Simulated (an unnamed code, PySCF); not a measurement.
System: sum formula BNH₂Cl₂ (charge 0, singlet). SMILES: ClB(Cl)N
Coordinates optimised at B3LYP-D3(BJ)/def2-TZVP (unnamed code):
```
B
N 1 1.3854
H 2 1.0060 1 122.41
H 2 1.0060 3 115.18 1 180.00
Cl 1 1.7704 2 120.26 3 180.00
Cl 1 1.7704 2 120.26 3 0.00
```


Quantity: enthalpy of formation at 298 K (from the atomisation energy, B3LYP-D3(BJ)/def2-TZVP harmonic zero-point and thermal terms from PySCF, and the atoms' enthalpies of formation in the G2/97 table, which holds older values for B and Si; no spin-orbit terms, and no core term in the frozen-core levels), in eV. Cores are frozen in the correlated levels unless marked. Open shells are spin-unrestricted. Spin-orbit coupling is left out. No relativistic terms. The coupled-cluster limit lacks core correlation, which all-electron functionals hold. Basis-set limits of correlation are two-point, X^-3; Hartree-Fock from the larger set (for Q and 5 zeta extrapolated as (X+1)exp(-9√X)).

| level | program | enthalpy of formation at 298 K (eV) |
|---|---|---|
| HF/cc-pV(5+d)Z | unnamed code | 1.97 |
| HF/CBS(cc-pV(Q+d)Z,cc-pV(5+d)Z) | unnamed code | 1.97 |
| SVWN5/def2-TZVPD | unnamed code | -7.90 |
| revPBE-D3(BJ)/def2-TZVPD | unnamed code + dftd3 | -4.26 |
| PBE0-D4/def2-TZVPD | unnamed code + dftd4 | -4.52 |
| BHLYP-D3(BJ)/def2-TZVPD | unnamed code + dftd3 | -3.55 |
| BHLYP/def2-TZVPD | unnamed code | -3.35 |
| LC-wPBE-D3(BJ)/def2-TZVPD | unnamed code + dftd3 | -4.37 |
| B2PLYP/def2-TZVPD | unnamed code | -4.01 |
| MP2/aug-cc-pV(D+d)Z | unnamed code | -3.34 |
| RI-MP2/aug-cc-pV(Q+d)Z | unnamed code | -4.77 |
| RI-MP2/CBS(cc-pV(T+d)Z,cc-pV(Q+d)Z) | unnamed code | -5.00 |
| SCS-MP2/aug-cc-pV(D+d)Z | unnamed code | -2.96 |
| SCS-MP2/cc-pV(Q+d)Z | unnamed code | -4.41 |
| SCS-MP2/cc-pV(5+d)Z | unnamed code | -4.61 |
| CCSD/aug-cc-pV(T+d)Z | unnamed code | -3.16 |
| CCSD/cc-pV(Q+d)Z | unnamed code | -3.45 |
| CCSD/CBS(cc-pV(T+d)Z,cc-pV(Q+d)Z) | unnamed code | -3.74 |
| CCSD(T)/CBS(aug-cc-pV(T+d)Z,aug-cc-pV(Q+d)Z) | unnamed code | -4.24 |
| CCSD(T)/CBS(cc-pV(T+d)Z,cc-pV(Q+d)Z) | unnamed code | -4.23 |
| CCSD(T)/CBS(cc-pV(Q+d)Z,cc-pV(5+d)Z) | unnamed code | -4.23 |
